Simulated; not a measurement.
CsCl-type TlCl, treated with dielectric-dependent PBE hybrid (PAW).

Run with plane-wave cutoff 460 eV, 8×8×8 k mesh, Fermi–Dirac smearing 0.01 eV, exact-exchange fraction 0.189 as found, scalar-relativistic PAW data made under PBE.

The cell has the measured lattice: a = 3.842 Å, b = 3.842 Å, c = 3.842 Å, α = 90.00°, β = 90.00°, γ = 90.00°.

Estimate the band gap and Γ–Γ gap that the calculation returns.


band gap: 3.15 eV (on the SCF k mesh)
Γ–Γ gap: 10.86 eV

Note: cell and atoms aren't relaxed at this level (pressure 0.8 GPa).

Spin–orbit coupling is not included; with these elements it can move the gap by several tenths of an eV or more.

Static lattice: no zero-point or thermal effects.

It cost about 4 core-minutes (a rough figure) of CPU time.

The program is a quantum-chemistry and plane-wave code.
